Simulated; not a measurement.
Molecule: borane, BH$_{3}$ (charge 0, singlet). 
Coordinates optimised at B3LYP-D3(BJ)/def2-TZVP:
```xyz
4

B      0.0000     0.0000     0.0000
H     -1.1494    -0.1057    -0.2868
H      0.4289    -0.5640     0.9553
H      0.7205     0.6696    -0.6685
```

Parts of the frozen-core correlation energy in STO-3G (hartree). Frozen orbitals: 1; correlated occupied orbitals by spin: 3 and 3; virtual: 4 and 4. No spin-orbit coupling. Non-relativistic.

| term | value |
|---|---|
| reference (HF) | -26.06907 |
| MP2 opposite-spin | ? |
| MP2 same-spin | -0.00074 |
| CCSD correlation | ? |
| (T) | ? |
| FCI minus CCSD(T) | -0.00014 |
| T1 diagnostic | 0.002 |
| largest doubles amplitude | 0.063 |

Problem. Some entries are withheld; supply them.

Solution. 
- MP2 opposite-spin, value: -0.03531
- CCSD correlation, value: -0.05247
- (T), value: -0.00023
